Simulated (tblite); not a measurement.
**GFN1-xTB run of C2H4N2S2 (SMILES N/C=N/C(=S)S)**

Aim: the adiabatic singlet–triplet gap of C2H4N2S2 at GFN1-xTB, from 2 runs. 

Program for the calculation: tblite 0.8.0.

3 further runs of the same task are left out: 3 set aside as unsound or not needed.

**1. Starting point**

C2H4N2S2: 10 atoms, total charge 0, spin state singlet. As SMILES, `N/C=N/C(=S)S`. Geometry: relaxed at PBE0-D4/def2-TZVP. This is one conformer, not always the lowest. The run starts from this shape.

Bond lengths: N1–C2 1.330 Å, C2–N3 1.287 Å, N3–C4 1.370 Å, C4–S5 1.646 Å, C4–S6 1.748 Å, N1–H7 1.002 Å, N1–H8 1.007 Å, C2–H9 1.094 Å, S6–H10 1.342 Å. Some angles: N1–C2–N3 121.5°, C2–N3–C4 117.8°, N3–C4–S5 128.2°, N3–C4–S6 108.2°, S5–C4–S6 123.6°, N1–C2–H9 116.6°, N3–C2–H9 121.9°, C2–N1–H7 121.1°, C2–N1–H8 119.5°, C4–S6–H10 95.5°. A long bond or contact: C2–S5 3.018 Å.

**2. A geometry optimisation at GFN1-xTB**

xtb_job.py reads:

```python
import json
import numpy as np
from ase import Atoms
from ase.units import Bohr
from tblite.ase import TBLite
from ase.units import Hartree
from ase.units import Debye
from ase.optimize import BFGSLineSearch

mol = Atoms(["N", "C", "N", "C", "S", "S", "H", "H", "H", "H"], positions=Bohr * np.array([
    [-0.478668, -4.017180, -0.887226],
    [0.351867, -1.651621, -0.716584],
    [-0.830724, 0.018519, 0.597531],
    [0.045542, 2.453809, 0.526100],
    [1.910891, 3.764523, -1.589449],
    [-1.223598, 4.081242, 3.105954],
    [0.490951, -5.326760, -1.853443],
    [-2.088336, -4.510965, -0.002079],
    [2.089659, -1.204511, -1.742705],
    [-0.110549, 6.296001, 2.567571],
]))
start = mol.get_positions()

mol.calc = TBLite(method="GFN1-xTB", charge=0, spin_polarization=1.0, verbosity=0)
opt = BFGSLineSearch(mol, trajectory="opt.traj", logfile="-")
done = opt.run(fmax=0.02, steps=500)
print("converged:", done, "after", opt.nsteps, "steps")
print(f"Energy: {mol.get_potential_energy() / Hartree:.6f} Eh")
print(f"Dipole: {np.linalg.norm(mol.get_dipole_moment()) / Debye:.4f} D")
for a, q in zip(mol, mol.get_charges()):
    print(f"{a.symbol}{a.index + 1} {q:+.4f}")
print("Final positions (angstrom):")
for a in mol:
    print(f"{a.symbol:<2} {a.x:12.6f} {a.y:12.6f} {a.z:12.6f}")
print(f"largest displacement {np.linalg.norm(mol.positions - start, axis=1).max():.4f} angstrom")
json.dump(dict(energy=mol.get_potential_energy(), forces=mol.get_forces().tolist(), dipole=mol.get_dipole_moment().tolist(), charges=mol.get_charges().tolist(),
               symbols=mol.get_chemical_symbols(), start=start.tolist(), final=mol.positions.tolist(), success=bool(done)), open("results.json", "w"))
```

The run is started by

```
$ python xtb_job.py
```

What it wrote:

```text
Step[ FC]     Time          Energy          fmax
BFGSLineSearch:    0[  0] hh:mm:ss     -547.694397       0.6851
BFGSLineSearch:    1[  2] hh:mm:ss     -547.706326       0.3057
BFGSLineSearch:    2[  4] hh:mm:ss     -547.710441       0.2350
BFGSLineSearch:    3[  6] hh:mm:ss     -547.712953       0.2644
BFGSLineSearch:    4[  8] hh:mm:ss     -547.715112       0.1886
BFGSLineSearch:    5[ 10] hh:mm:ss     -547.715940       0.0962
BFGSLineSearch:    6[ 12] hh:mm:ss     -547.716384       0.0600
BFGSLineSearch:    7[ 14] hh:mm:ss     -547.716658       0.0867
BFGSLineSearch:    8[ 16] hh:mm:ss     -547.716843       0.0228
BFGSLineSearch:    9[ 17] hh:mm:ss     -547.716993       0.0441
BFGSLineSearch:   10[ 19] hh:mm:ss     -547.717113       0.0336
BFGSLineSearch:   11[ 20] hh:mm:ss     -547.717220       0.0559
BFGSLineSearch:   12[ 22] hh:mm:ss     -547.717332       0.0212
BFGSLineSearch:   13[ 24] hh:mm:ss     -547.717368       0.0208
BFGSLineSearch:   14[ 25] hh:mm:ss     -547.717442       0.0207
BFGSLineSearch:   15[ 27] hh:mm:ss     -547.717618       0.0222
BFGSLineSearch:   16[ 28] hh:mm:ss     -547.717693       0.0088
converged: True after 16 steps
Energy: -20.128254 Eh
Dipole: 3.8655 D
N1 -0.3932
C2 +0.3089
N3 -0.4096
C4 +0.2917
S5 -0.2825
S6 -0.1387
H7 +0.2287
H8 +0.2392
H9 +0.0211
H10 +0.1343
Final positions (angstrom):
N     -0.252994    -2.127724    -0.469377
C      0.207981    -0.867553    -0.398902
N     -0.443664     0.006900     0.284820
C      0.013254     1.306073     0.286203
S      0.981673     1.985544    -0.840882
S     -0.639094     2.164710     1.657362
H      0.248435    -2.842148    -0.959090
H     -1.111139    -2.350282     0.001206
H      1.142703    -0.652152    -0.930774
H     -0.064055     3.325331     1.372434
largest displacement 0.0407 angstrom
```

Wall time 0.72 s (1 thread of Arm Neoverse V2, shared host).

Step by step:

| step | energy from the first frame kept (eV) | largest force (eV/Å) |
| --- | --- | --- |
| 0 | 0.0000 | 0.6851 |
| 1 | -0.0119 | 0.3057 |
| 2 | -0.0160 | 0.2350 |
| 3 | -0.0186 | 0.2644 |
| 4 | -0.0207 | 0.1886 |
| 5 | -0.0215 | 0.0962 |
| 6 | -0.0220 | 0.0600 |
| 7 | -0.0223 | 0.0867 |
| 8 | -0.0224 | 0.0228 |
| 9 | -0.0226 | 0.0441 |
| 10 | -0.0227 | 0.0336 |
| 11 | -0.0228 | 0.0559 |
| 12 | -0.0229 | 0.0212 |
| 13 | -0.0230 | 0.0208 |
| 14 | -0.0230 | 0.0207 |
| 15 | -0.0232 | 0.0222 |
| 16 | -0.0233 | 0.0088 |

After the run. Bond lengths: N1–C2 1.344 Å, C2–N3 1.287 Å, N3–C4 1.377 Å, C4–S5 1.634 Å, C4–S6 1.744 Å, N1–H7 1.001 Å, N1–H8 1.004 Å, C2–H9 1.097 Å, S6–H10 1.326 Å. Some angles: N1–C2–N3 119.4°, C2–N3–C4 118.3°, N3–C4–S5 126.0°, N3–C4–S6 109.9°, S5–C4–S6 124.0°, N1–C2–H9 116.8°, N3–C2–H9 123.8°, C2–N1–H7 121.6°, C2–N1–H8 118.5°, C4–S6–H10 95.7°. A long bond or contact: C2–S5 2.989 Å.

**3. The triplet, same level**

job.py reads:

```python
import json
import numpy as np
from ase import Atoms
from ase.units import Bohr
from tblite.ase import TBLite
from ase.units import kJ, mol as mol_
from ase.units import Debye
from ase.optimize import BFGSLineSearch

system = Atoms(["N", "C", "N", "C", "S", "S", "H", "H", "H", "H"], positions=Bohr * np.array([
    [-0.478668, -4.017180, -0.887226],
    [0.351867, -1.651621, -0.716584],
    [-0.830724, 0.018519, 0.597531],
    [0.045542, 2.453809, 0.526100],
    [1.910891, 3.764523, -1.589449],
    [-1.223598, 4.081242, 3.105954],
    [0.490951, -5.326760, -1.853443],
    [-2.088336, -4.510965, -0.002079],
    [2.089659, -1.204511, -1.742705],
    [-0.110549, 6.296001, 2.567571],
]))
start = system.get_positions()

system.calc = TBLite(method="GFN1-xTB", multiplicity=3, spin_polarization=1.0, verbosity=0)
opt = BFGSLineSearch(system, trajectory="opt.traj", logfile="-")
done = opt.run(fmax=0.02, steps=500)
print("converged:", done, "after", opt.nsteps, "steps")
print(f"E: {system.get_potential_energy() / (kJ / mol_):.6f} kJ/mol")
print(f"Dipole: {np.linalg.norm(system.get_dipole_moment()) / Debye:.4f} D")
for a, q in zip(system, system.get_charges()):
    print(f"{a.symbol}{a.index + 1} {q:+.4f}")
print("Final positions (angstrom):")
for a in system:
    print(f"{a.symbol:<2} {a.x:12.6f} {a.y:12.6f} {a.z:12.6f}")
print(f"largest displacement {np.linalg.norm(system.positions - start, axis=1).max():.4f} angstrom")
json.dump(dict(energy=system.get_potential_energy(), forces=system.get_forces().tolist(), dipole=system.get_dipole_moment().tolist(), charges=system.get_charges().tolist(),
               symbols=system.get_chemical_symbols(), start=start.tolist(), final=system.positions.tolist(), success=bool(done)), open("results.json", "w"))
```

The run is started by

```
$ python job.py
```

What it wrote:

```text
Step[ FC]     Time          Energy          fmax
BFGSLineSearch:    0[  0] hh:mm:ss     -545.405468       3.0684
BFGSLineSearch:    1[  2] hh:mm:ss     -545.547622       0.8076
BFGSLineSearch:    2[  4] hh:mm:ss     -545.569613       0.5794
BFGSLineSearch:    3[  6] hh:mm:ss     -545.590855       0.6300
BFGSLineSearch:    4[  8] hh:mm:ss     -545.611204       0.5267
BFGSLineSearch:    5[ 10] hh:mm:ss     -545.627063       0.3005
BFGSLineSearch:    6[ 12] hh:mm:ss     -545.634945       0.2191
BFGSLineSearch:    7[ 14] hh:mm:ss     -545.640467       0.4975
BFGSLineSearch:    8[ 16] hh:mm:ss     -545.646149       0.2346
BFGSLineSearch:    9[ 17] hh:mm:ss     -545.657710       0.3432
BFGSLineSearch:   10[ 19] hh:mm:ss     -545.672047       0.2357
BFGSLineSearch:   11[ 20] hh:mm:ss     -545.677568       0.2811
BFGSLineSearch:   12[ 22] hh:mm:ss     -545.681728       0.1666
BFGSLineSearch:   13[ 23] hh:mm:ss     -545.683306       0.1541
BFGSLineSearch:   14[ 24] hh:mm:ss     -545.687665       0.1905
BFGSLineSearch:   15[ 26] hh:mm:ss     -545.695314       0.2835
BFGSLineSearch:   16[ 28] hh:mm:ss     -545.701470       0.1682
BFGSLineSearch:   17[ 29] hh:mm:ss     -545.703897       0.1170
BFGSLineSearch:   18[ 31] hh:mm:ss     -545.707349       0.3826
BFGSLineSearch:   19[ 32] hh:mm:ss     -545.711923       0.5738
BFGSLineSearch:   20[ 33] hh:mm:ss     -545.718126       0.3022
BFGSLineSearch:   21[ 34] hh:mm:ss     -545.728951       0.3181
BFGSLineSearch:   22[ 35] hh:mm:ss     -545.735736       0.3500
BFGSLineSearch:   23[ 36] hh:mm:ss     -545.739456       0.1745
BFGSLineSearch:   24[ 37] hh:mm:ss     -545.741522       0.1799
BFGSLineSearch:   25[ 39] hh:mm:ss     -545.742804       0.1340
BFGSLineSearch:   26[ 41] hh:mm:ss     -545.744655       0.1283
BFGSLineSearch:   27[ 43] hh:mm:ss     -545.748188       0.2134
BFGSLineSearch:   28[ 44] hh:mm:ss     -545.750090       0.1173
BFGSLineSearch:   29[ 45] hh:mm:ss     -545.751442       0.1211
BFGSLineSearch:   30[ 47] hh:mm:ss     -545.753037       0.1552
BFGSLineSearch:   31[ 48] hh:mm:ss     -545.754266       0.2188
BFGSLineSearch:   32[ 49] hh:mm:ss     -545.757262       0.1174
BFGSLineSearch:   33[ 52] hh:mm:ss     -545.759651       0.2601
BFGSLineSearch:   34[ 53] hh:mm:ss     -545.764200       0.2015
BFGSLineSearch:   35[ 54] hh:mm:ss     -545.770160       0.5180
BFGSLineSearch:   36[ 55] hh:mm:ss     -545.782945       0.3107
BFGSLineSearch:   37[ 56] hh:mm:ss     -545.788407       0.1035
BFGSLineSearch:   38[ 58] hh:mm:ss     -545.789368       0.2406
BFGSLineSearch:   39[ 59] hh:mm:ss     -545.791272       0.1259
BFGSLineSearch:   40[ 61] hh:mm:ss     -545.795192       0.2338
BFGSLineSearch:   41[ 63] hh:mm:ss     -545.799781       0.1687
BFGSLineSearch:   42[ 64] hh:mm:ss     -545.802948       0.1675
BFGSLineSearch:   43[ 65] hh:mm:ss     -545.804727       0.1461
BFGSLineSearch:   44[ 66] hh:mm:ss     -545.806001       0.1516
BFGSLineSearch:   45[ 67] hh:mm:ss     -545.807419       0.0926
BFGSLineSearch:   46[ 68] hh:mm:ss     -545.808560       0.1774
BFGSLineSearch:   47[ 70] hh:mm:ss     -545.810386       0.1088
BFGSLineSearch:   48[ 71] hh:mm:ss     -545.811585       0.0588
BFGSLineSearch:   49[ 72] hh:mm:ss     -545.812101       0.0838
BFGSLineSearch:   50[ 73] hh:mm:ss     -545.812280       0.0437
BFGSLineSearch:   51[ 74] hh:mm:ss     -545.812372       0.0126
converged: True after 51 steps
E: -52662.888392 kJ/mol
Dipole: 2.9423 D
N1 -0.4188
C2 +0.2336
N3 -0.3855
C4 +0.2217
S5 -0.1445
S6 -0.0947
H7 +0.2119
H8 +0.2208
H9 +0.0124
H10 +0.1431
Final positions (angstrom):
N     -0.248874    -2.174731    -0.393009
C      0.125647    -0.855760    -0.542898
N     -0.399167     0.036852     0.262384
C     -0.127661     1.311309     0.110730
S      0.829606     2.215570    -0.977307
S     -0.792384     2.604133     1.111498
H      0.420633    -2.859400    -0.701621
H     -0.680080    -2.372375     0.496646
H      0.773467    -0.610297    -1.386582
H      0.181913     2.653399     2.023158
largest displacement 0.9795 angstrom
```

It took 1.1 s on 1 thread of Arm Neoverse V2, shared host.

Step by step:

| step | energy from the first frame kept (eV) | largest force (eV/Å) |
| --- | --- | --- |
| 0 | 0.0000 | 3.0684 |
| 3 | -0.1854 | 0.6300 |
| 6 | -0.2295 | 0.2191 |
| 9 | -0.2522 | 0.3432 |
| 12 | -0.2763 | 0.1666 |
| 15 | -0.2898 | 0.2835 |
| 18 | -0.3019 | 0.3826 |
| 21 | -0.3235 | 0.3181 |
| 24 | -0.3361 | 0.1799 |
| 27 | -0.3427 | 0.2134 |
| 30 | -0.3476 | 0.1552 |
| 33 | -0.3542 | 0.2601 |
| 36 | -0.3775 | 0.3106 |
| 39 | -0.3858 | 0.1259 |
| 42 | -0.3975 | 0.1675 |
| 45 | -0.4020 | 0.0926 |
| 48 | -0.4061 | 0.0587 |
| 51 | -0.4069 | 0.0126 |

After the run. Bond lengths: N1–C2 1.379 Å, C2–N3 1.312 Å, N3–C4 1.312 Å, C4–S5 1.708 Å, C4–S6 1.765 Å, N1–H7 1.006 Å, N1–H8 1.008 Å, C2–H9 1.092 Å, S6–H10 1.335 Å. Some angles: N1–C2–N3 118.4°, C2–N3–C4 120.5°, N3–C4–S5 134.7°, N3–C4–S6 124.6°, S5–C4–S6 100.6°, N1–C2–H9 117.4°, N3–C2–H9 124.0°, C2–N1–H7 115.9°, C2–N1–H8 113.5°, C4–S6–H10 98.0°.

**4. Outcome**

Level: GFN1-xTB.

| quantity | value |
| --- | --- |
| singlet: total energy at the end | -20.12825 Eh |
| singlet: dipole moment | 3.87 D |
| triplet: total energy at the end | -20.05823 Eh |
| triplet: dipole moment | 2.94 D |
| adiabatic energy of the triplet above the singlet (no zero-point term) | 1.905 eV |

**Reading.** The adiabatic energy of the triplet above the singlet (no zero-point term) is 1.91 eV (44 kcal/mol). The optimisation (singlet) took 16 steps and changed the energy by -0.023 eV. The optimisation (triplet) took 51 steps and changed the energy by -0.407 eV.
